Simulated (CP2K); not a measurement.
**CH7AlSi (SMILES [CH3][AlH][SiH3]) at B3LYP/6-31G(d) (spherical functions)**

What is the energy change on altering one bond length of CH7AlSi at B3LYP/6-31G* (spherical functions)? 

The calculation is run with CP2K 2026.2.

2 further runs of the same task are left out: 2 set aside as unsound or not needed.

### Step 1. Starting point

CH7AlSi: 10 atoms, total charge 0, spin state singlet. As SMILES, `[CH3][AlH][SiH3]`. Geometry: relaxed at PBE0-D4/def2-TZVP.

Bond lengths: C1–Al2 1.953 Å, Al2–Si3 2.461 Å, C1–H4 1.096 Å, C1–H5 1.092 Å, C1–H6 1.096 Å, Al2–H7 1.593 Å, Si3–H8 1.494 Å, Si3–H9 1.494 Å, Si3–H10 1.490 Å. Some angles: C1–Al2–Si3 120.6°, C1–Al2–H7 118.9°, Si3–Al2–H7 120.4°, Al2–C1–H4 110.5°, Al2–C1–H5 113.7°, Al2–C1–H6 110.2°, Al2–Si3–H8 110.9°, Al2–Si3–H9 110.7°, Al2–Si3–H10 114.1°, H4–C1–H5 108.0°.

### Step 2. The energy at B3LYP/6-31G(d) (spherical functions)

Contents of job.inp:

```
&GLOBAL
    PROJECT_NAME job
    RUN_TYPE ENERGY
    PRINT_LEVEL MEDIUM
&END

&FORCE_EVAL
    METHOD Quickstep
    &DFT
        BASIS_SET_FILE_NAME ./6_31gs.basis
        POTENTIAL_FILE_NAME POTENTIAL
        &QS
            METHOD GAPW
            EPS_DEFAULT 1.0E-10
        &END
        &MGRID
            CUTOFF 280
            REL_CUTOFF 50
            NGRIDS 4
        &END
        &POISSON
            PERIODIC NONE
            POISSON_SOLVER MULTIPOLE
        &END
        &SCF
            SCF_GUESS ATOMIC
            EPS_SCF 1.0E-07
            MAX_SCF 100
            ADDED_MOS 5
            &DIAGONALIZATION
                ALGORITHM STANDARD
            &END
            &MIXING
                METHOD DIRECT_P_MIXING
                ALPHA 0.4
            &END
        &END
        &XC
            &XC_FUNCTIONAL
                &HYB_GGA_XC_B3LYP
                &END
            &END
            &HF
                FRACTION 0.2
                &SCREENING
                    EPS_SCHWARZ 1.0E-10
                &END
                &MEMORY
                    MAX_MEMORY 1050
                &END
            &END
        &END
        &PRINT
            &MOMENTS
                PERIODIC F
                REFERENCE COM
                MAX_MOMENT 1
            &END
            &MO ON
                ENERGIES T
                OCCUPATION_NUMBERS T
                NDIGITS 6
                &EACH
                    QS_SCF 0
                &END
                ADD_LAST NUMERIC
            &END
            &LOWDIN ON
            &END
            &HIRSHFELD OFF
            &END
        &END
    &END
    &SUBSYS
        &CELL
            ABC 11.6 11.4 11.3
            PERIODIC NONE
        &END
        &COORD
            C      4.103600     6.809500     4.577200
            Al     5.941100     6.151800     4.648700
            Si     6.693700     4.735000     6.515000
            H      3.622800     6.501600     3.642100
            H      3.481400     6.466400     5.406200
            H      4.094000     7.905300     4.579200
            H      6.948900     6.551500     3.481900
            H      5.866900     3.494700     6.610600
            H      6.532200     5.447300     7.818100
            H      8.118600     4.308700     6.420000
        &END
        &KIND C
            BASIS_SET 6-31Gs
            POTENTIAL ALL
            LEBEDEV_GRID 194
            RADIAL_GRID 100
        &END
        &KIND Al
            BASIS_SET 6-31Gs
            POTENTIAL ALL
            LEBEDEV_GRID 194
            RADIAL_GRID 100
        &END
        &KIND Si
            BASIS_SET 6-31Gs
            POTENTIAL ALL
            LEBEDEV_GRID 194
            RADIAL_GRID 100
        &END
        &KIND H
            BASIS_SET 6-31Gs
            POTENTIAL ALL
            LEBEDEV_GRID 194
            RADIAL_GRID 100
        &END
    &END
&END
```

Started as:

```bash
$ OMP_NUM_THREADS=1 cp2k.psmp -i job.inp -o job.out
```

Output:

```text
CP2K| version string:                                       CP2K version 2026.2
[...]
 GLOBAL| Method name                                                        CP2K
[...]
 GLOBAL| Run type                                                         ENERGY
[...]
 DFT| Spin restricted Kohn-Sham (RKS) calculation                            RKS
 DFT| Multiplicity                                                             1
[...]
 DFT| Charge                                                                   0
[...]
 FUNCTIONAL| HYB_GGA_XC_B3LYP:
[...]
 QS| Method:                                                                GAPW
[...]
 QS| Density cutoff [a.u.]:                                                140.0
[...]
 QS| Relative density cutoff [a.u.]:                                        25.0
[...]
                             - Atoms:                                         10
[...]
                             - Spherical basis functions:                     64
[...]
 Number of electrons:                                                         40
[...]
     1 P_Mix/Diag. 0.40E+00    8.8     0.45716088      -574.2998131429 -5.74E+02
[...]
    14 DIIS/Diag.  0.62E-07    4.5     0.00000004      -574.2305582226 -1.14E-13
  *** SCF run converged in    14 steps ***
[...]
  Overlap energy of the core charge distribution:               0.00000243597507
  Self energy of the core charge distribution:               -270.58873781983209
  Core Hamiltonian energy:                                   -298.66483983935842
  Hartree energy:                                              78.17195087412077
  Exchange-correlation energy:                                -12.07322069662012
  Hartree-Fock Exchange energy:                                -9.23145728858549
[...]
                     Mulliken Population Analysis
 #  Atom  Element  Kind  Atomic population                           Net charge
       1     C        1          6.704870                             -0.704870
       2     Al       2         12.537576                              0.462424
       3     Si       3         13.984866                              0.015134
       4     H        4          0.830519                              0.169481
       5     H        4          0.832730                              0.167270
       6     H        4          0.831034                              0.168966
       7     H        4          1.099381                             -0.099381
       8     H        4          1.059233                             -0.059233
       9     H        4          1.059299                             -0.059299
      10     H        4          1.060492                             -0.060492
 # Total charge                             40.000000                  0.000000
[...]
  Dipole moment [Debye]
    X= -0.9060551E+00 Y=  0.5909688E+00 Z= -0.4731059E+00  Total=      1.1806817
 ENERGY| Total FORCE_EVAL ( QS ) energy [hartree]           -574.230558222551394
[...]
```

Run time: 62 s. Hardware: 1 thread of Intel Xeon at 2.70GHz, shared host; peak memory 0.84 GiB.

### Step 3. The distorted shape at the same level

Contents of run.inp:

```
&GLOBAL
   PROJECT run
   RUN_TYPE ENERGY
   PRINT_LEVEL MEDIUM
&END GLOBAL

&FORCE_EVAL
   METHOD QS
   &DFT
      BASIS_SET_FILE_NAME ./6_31gs.basis
      POTENTIAL_FILE_NAME POTENTIAL
      CHARGE 0
      MULTIPLICITY 1
      ! Quickstep
      &QS
         METHOD GAPW
         EPS_DEFAULT 1.0E-10
      &END QS
      &MGRID
         CUTOFF 280
         REL_CUTOFF 50
         NGRIDS 4
      &END MGRID
      ! cluster boundary conditions
      &POISSON
         PERIODIC NONE
         POISSON_SOLVER MULTIPOLE
      &END POISSON
      &SCF
         SCF_GUESS ATOMIC
         EPS_SCF 1.0E-06
         MAX_SCF 50
         &OT ON
            MINIMIZER DIIS
            PRECONDITIONER FULL_ALL
         &END OT
         &OUTER_SCF
            EPS_SCF 1.0E-06
            MAX_SCF 5
         &END OUTER_SCF
      &END SCF
      &XC
         &XC_FUNCTIONAL
            &HYB_GGA_XC_B3LYP
            &END HYB_GGA_XC_B3LYP
         &END XC_FUNCTIONAL
         &HF
            FRACTION 0.2
            &SCREENING
               EPS_SCHWARZ 1.0E-10
               SCREEN_ON_INITIAL_P F
            &END SCREENING
            &INTERACTION_POTENTIAL
               POTENTIAL_TYPE COULOMB
            &END INTERACTION_POTENTIAL
            &MEMORY
               MAX_MEMORY 1050
            &END MEMORY
         &END HF
      &END XC
      ! extra output
      &PRINT
         &MOMENTS
            PERIODIC F
            REFERENCE COM
            MAX_MOMENT 1
         &END MOMENTS
         &MO_CUBES
            NLUMO 5
            NHOMO -1
            WRITE_CUBE F
         &END MO_CUBES
         &LOWDIN ON
         &END LOWDIN
         &HIRSHFELD OFF
         &END HIRSHFELD
      &END PRINT
   &END DFT
   &SUBSYS
      ! box in angstrom
      &CELL
         ABC [angstrom] 11.6 11.4 11.7
         PERIODIC NONE
      &END CELL
      &COORD
         C     -1.379947     0.753499    -1.183350
         Al     0.457553     0.095799    -1.111850
         Si     1.210153    -1.321001     0.754450
         H     -1.860747     0.445599    -2.118450
         H     -2.002147     0.410399    -0.354350
         H     -1.389547     1.849299    -1.181350
         H      1.465353     0.495499    -2.278650
         H      0.383353    -2.561301     0.850050
         H      1.000200    -0.395000     2.448500
         H      2.635053    -1.747301     0.659450
      &END COORD
      &TOPOLOGY
         &CENTER_COORDINATES
         &END CENTER_COORDINATES
      &END TOPOLOGY
      &KIND C
         BASIS_SET 6-31Gs
         POTENTIAL ALL
         LEBEDEV_GRID 194
         RADIAL_GRID 100
      &END KIND
      &KIND Al
         BASIS_SET 6-31Gs
         POTENTIAL ALL
         LEBEDEV_GRID 194
         RADIAL_GRID 100
      &END KIND
      &KIND Si
         BASIS_SET 6-31Gs
         POTENTIAL ALL
         LEBEDEV_GRID 194
         RADIAL_GRID 100
      &END KIND
      &KIND H
         BASIS_SET 6-31Gs
         POTENTIAL ALL
         LEBEDEV_GRID 194
         RADIAL_GRID 100
      &END KIND
   &END SUBSYS
&END FORCE_EVAL
```

Started as:

```bash
$ OMP_NUM_THREADS=1 cp2k.psmp -i run.inp > run.out 2>&1
```

Output, shortened:

```text
CP2K| version string:                                       CP2K version 2026.2
[...]
 GLOBAL| Method name                                                        CP2K
[...]
 GLOBAL| Run type                                                         ENERGY
[...]
 DFT| Spin restricted Kohn-Sham (RKS) calculation                            RKS
 DFT| Multiplicity                                                             1
[...]
 DFT| Charge                                                                   0
[...]
 FUNCTIONAL| HYB_GGA_XC_B3LYP:
[...]
 QS| Method:                                                                GAPW
[...]
 QS| Density cutoff [a.u.]:                                                140.0
[...]
 QS| Relative density cutoff [a.u.]:                                        25.0
[...]
                             - Atoms:                                         10
[...]
                             - Spherical basis functions:                     64
[...]
 Number of electrons:                                                         40
[...]
     1 OT DIIS     0.15E+00    8.7     0.50894438      -539.7294190531 -5.40E+02
[...]
     5 OT DIIS     0.15E+00    3.9     0.00000073      -574.1959769373 -4.25E-10
  *** SCF run converged in     5 steps ***
[...]
  Overlap energy of the core charge distribution:               0.00000241019166
  Self energy of the core charge distribution:               -270.58873781983209
  Core Hamiltonian energy:                                   -298.82338840479639
  Hartree energy:                                              78.33207377460077
  Exchange-correlation energy:                                -12.01497662115665
  Hartree-Fock Exchange energy:                                -9.21291517247257
[...]
                     Mulliken Population Analysis
 #  Atom  Element  Kind  Atomic population                           Net charge
       1     C        1          6.704479                             -0.704479
       2     Al       2         12.521852                              0.478148
       3     Si       3         13.982363                              0.017637
       4     H        4          0.829846                              0.170154
[...]
  Dipole moment [Debye]
    X= -0.8748375E+00 Y=  0.2950238E+00 Z= -0.1221467E+01  Total=      1.5311305
[...]
 HOMO - LUMO gap [eV] :    5.141571
 ENERGY| Total FORCE_EVAL ( QS ) energy [hartree]           -574.195976937284513
[...]
```

It took 3.7 min on 1 thread of Intel Xeon at 2.70GHz, shared host; peak memory 0.84 GiB.

### Step 4. Summary of results

Level: B3LYP/6-31G* (spherical functions).

| quantity | value |
| --- | --- |
| first shape: total energy | -574.23056 Eh |
| first shape: dipole moment | 1.18 D |
| first shape: HOMO energy | -7.03 eV |
| first shape: LUMO energy | -1.78 eV |
| first shape: HOMO–LUMO gap | 5.25 eV |
| distorted shape: total energy | -574.19598 Eh |
| distorted shape: dipole moment | 1.53 D |
| distorted shape: HOMO energy | -7.12 eV |
| distorted shape: LUMO energy | -1.98 eV |
| distorted shape: HOMO–LUMO gap | 5.14 eV |
| energy change with the Si3–H9 bond stretched from 1.494 to 1.942 Å | 0.941 eV |

With the Si3–H9 bond stretched from 1.494 to 1.942 Å the energy rises by 0.94 eV (21.7 kcal/mol). The first shape isn't relaxed at this level, so the change isn't measured from a minimum.
